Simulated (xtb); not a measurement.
# C4H4S− (SMILES C=C/C=[C]\[S-]): GFN0-xTB

What is the energy change on altering one bond length of C4H4S− at GFN0-xTB? 

The results are computed with xtb 6.7.1.

1 further run of the same task is left out (set aside as unsound or not needed).

### 1 The system as given

The species is C4H4S− (9 atoms), meant as a doublet with charge -1. SMILES: `C=C/C=[C]\[S-]`. The coordinates come from a GFN2-xTB relaxation. This is one conformer, not always the lowest.

Bond lengths: C1–C2 1.341 Å, C2–C3 1.431 Å, C3–C4 1.341 Å, C4–S5 1.641 Å, C1–H6 1.081 Å, C1–H7 1.081 Å, C2–H8 1.086 Å, C3–H9 1.092 Å. Angles: C1–C2–C3 125.9°, C2–C3–C4 126.1°, C3–C4–S5 138.9°, C1–C2–H8 119.0°, C3–C2–H8 115.2°, C2–C1–H6 121.7°, C2–C1–H7 122.2°, C2–C3–H9 116.1°, C4–C3–H9 117.8°, H6–C1–H7 116.0°.

### 2 Energy and forces at GFN0-xTB

mol.xyz

```xyz
9

C     -0.503040     1.486590     0.426300
C      0.207500     0.410260     0.059780
C     -0.313800    -0.904190    -0.157270
C      0.392770    -1.983840    -0.522970
S      1.944510    -2.386410    -0.874190
H     -1.569500     1.434160     0.592470
H     -0.047010     2.454880     0.575940
H      1.277790     0.513420    -0.092040
H     -1.389230    -1.024880    -0.008020
```

On the command line:

```
$ xtb mol.xyz --gfn 0 --chrg -1 -u 1 --grad > out.txt
```

Standard output:

```text
* xtb version 6.7.1
[...]
          :  # basis functions                  34          :
[...]
          :  # electrons                        27          :
[...]
 Zeroth order Hamiltonian       ...        0 min,  0.000 sec ( 15.925%)
[...]
         ::                     SUMMARY                     ::
         :::::::::::::::::::::::::::::::::::::::::::::::::::::
         :: total energy             -15.296023152860 Eh    ::
         :: gradient norm              0.030555834636 Eh/a0 ::
         :: HOMO-LUMO gap              1.430423364663 eV    ::
         ::.................................................::
         :: H0 energy                -14.354071162677 Eh    ::
         :: repulsion energy           0.214327450791 Eh    ::
         :: electrostat energy        -1.153477053769 Eh    ::
         :: -> Gsolv                   0.000000000000 Eh    ::
         ::    -> Gsasa                0.000000000000 Eh    ::
         ::    -> Gshift               0.000000000000 Eh    ::
         :: dispersion energy         -0.002802387204 Eh    ::
         :: short-range corr.          0.000000000000 Eh    ::
         :: add. restraining           0.000000000000 Eh    ::
         :: total charge              -1.000000000000 e     ::
         :::::::::::::::::::::::::::::::::::::::::::::::::::::
[...]
        14        1.0000           -0.3370223              -9.1708 (HOMO)
        15                         -0.2844552              -7.7404 (LUMO)
[...]
     #   Z          covCN         q      C6AA      α(0)
     1   6          2.838    -0.446    43.748    10.805
     2   6          2.891    -0.078    31.573     9.183
     3   6          2.916    -0.094    31.988     9.245
     4   6          1.963    -0.211    37.872     9.927
     5  16          1.001    -0.329   153.126    20.933
     6   1          0.926     0.064     2.154     2.295
     7   1          0.926     0.047     2.359     2.402
     8   1          0.925     0.040     2.449     2.447
     9   1          0.924     0.008     2.928     2.676
[...]
     #   Z sym  total        # sym  WBO       # sym  WBO       # sym  WBO
 ---------------------------------------------------------------------------
     1   6      3.975 --     2      1.820     7      0.979     6      0.978
                             4      0.111
     2   6      3.982 --     1      1.820     3      1.142     8      0.965
     3   6      3.938 --     4      1.646     2      1.142     9      0.953
                             5      0.159
     4   6      3.513 --     5      1.719     3      1.646     1      0.111
     5  16      2.007 --     4      1.719     3      0.159
     6   1      0.984 --     1      0.978
     7   1      0.986 --     1      0.979
     8   1      0.982 --     2      0.965
     9   1      0.992 --     3      0.953
 ---------------------------------------------------------------------------
[...]
          | TOTAL ENERGY              -15.296023152860 Eh   |
          | GRADIENT NORM               0.030555834636 Eh/α |
          | HOMO-LUMO GAP               1.430423364663 eV   |
           -------------------------------------------------
[...]
```

Standard error:

```text
normal termination of xtb
```

It took 0.026 s on 1 thread of Arm Neoverse N1, shared host.

### 3 The distorted shape

struc.tmol

```
$coord
     -0.655067891923      3.554446339045      0.928641653259  c
      0.687658108668      1.520477419326      0.236019234061  c
     -0.592996057908     -1.708671464625     -0.297197227620  c
      0.742227729969     -3.748914275078     -0.988270071396  c
      3.674591346596     -4.509661321068     -1.651979680887  s
     -2.670385214792      3.455367998330      1.242657443388  h
      0.206703912690      5.384249248258      1.211420270548  h
      2.710213082594      1.715421566343     -0.050878986179  h
     -2.625264224114     -1.936742510606     -0.015155603519  h
$end
```

On the command line:

```
$ xtb --gfn 0 --grad --chrg -1 --uhf 1 --parallel 1 -- struc.tmol | tee struc.out
```

Standard output:

```text
* xtb version 6.7.1
[...]
          :  # basis functions                  34          :
[...]
          :  # electrons                        27          :
[...]
 Zeroth order Hamiltonian       ...        0 min,  0.000 sec ( 16.563%)
[...]
         ::                     SUMMARY                     ::
         :::::::::::::::::::::::::::::::::::::::::::::::::::::
         :: total energy             -15.260628557389 Eh    ::
         :: gradient norm              0.069890782089 Eh/a0 ::
         :: HOMO-LUMO gap              2.079882819297 eV    ::
         ::.................................................::
         :: H0 energy                -14.291112736534 Eh    ::
         :: repulsion energy           0.191051438938 Eh    ::
         :: electrostat energy        -1.157873352917 Eh    ::
         :: -> Gsolv                   0.000000000000 Eh    ::
         ::    -> Gsasa                0.000000000000 Eh    ::
         ::    -> Gshift               0.000000000000 Eh    ::
         :: dispersion energy         -0.002693906875 Eh    ::
         :: short-range corr.          0.000000000000 Eh    ::
         :: add. restraining           0.000000000000 Eh    ::
         :: total charge              -1.000000000000 e     ::
         :::::::::::::::::::::::::::::::::::::::::::::::::::::
[...]
        14        1.0000           -0.3475804              -9.4581 (HOMO)
        15                         -0.2711462              -7.3783 (LUMO)
[...]
     #   Z          covCN         q      C6AA      α(0)
     1   6          2.832    -0.413    42.447    10.642
     2   6          2.662    -0.124    32.872     9.351
     3   6          2.686    -0.139    33.290     9.412
     4   6          1.956    -0.182    36.942     9.804
     5  16          1.001    -0.318   152.596    20.897
     6   1          0.926     0.065     2.136     2.286
     7   1          0.926     0.045     2.377     2.411
     8   1          0.925     0.046     2.376     2.410
     9   1          0.924     0.019     2.749     2.593
[...]
     #   Z sym  total        # sym  WBO       # sym  WBO       # sym  WBO
 ---------------------------------------------------------------------------
     1   6      3.991 --     2      2.004     6      0.975     7      0.963
     2   6      3.922 --     1      2.004     8      0.975     3      0.776
     3   6      3.868 --     4      1.874     9      0.965     2      0.776
                             5      0.209
     4   6      3.640 --     3      1.874     5      1.644
     5  16      1.966 --     4      1.644     3      0.209
     6   1      0.989 --     1      0.975
     7   1      0.982 --     1      0.963
     8   1      0.995 --     2      0.975
     9   1      1.002 --     3      0.965
 ---------------------------------------------------------------------------
[...]
          | TOTAL ENERGY              -15.260628557389 Eh   |
          | GRADIENT NORM               0.069890782089 Eh/α |
          | HOMO-LUMO GAP               2.079882819297 eV   |
           -------------------------------------------------
[...]
```

Standard error:

```text
normal termination of xtb
```

Wall time 0.026 s (1 thread of Arm Neoverse N1, shared host).

### 4 Results

At GFN0-xTB:

| quantity | value |
| --- | --- |
| first shape: total energy | -15.29602 Eh |
| first shape: HOMO energy (partly filled) | -9.17 eV |
| first shape: LUMO energy | -7.74 eV |
| first shape: dispersion energy | -7.36 kJ/mol |
| first shape: largest force on an atom | 0.939 eV/Å |
| first shape: mean polarisability (D4 model) | 69.9 bohr³ |
| distorted shape: total energy | -15.26063 Eh |
| distorted shape: HOMO energy (partly filled) | -9.46 eV |
| distorted shape: LUMO energy | -7.38 eV |
| distorted shape: dispersion energy | -7.07 kJ/mol |
| distorted shape: largest force on an atom | 2.387 eV/Å |
| distorted shape: mean polarisability (D4 model) | 69.8 bohr³ |
| energy change with the C2–C3 bond stretched from 1.431 to 1.860 Å | 0.963 eV |

With the C2–C3 bond stretched from 1.431 to 1.860 Å the energy rises by 0.96 eV (22.2 kcal/mol). The first shape isn't relaxed at this level, so the change isn't measured from a minimum. The largest force (first shape) is 0.94 eV/Å: the shape isn't a stationary point for this species at this level.
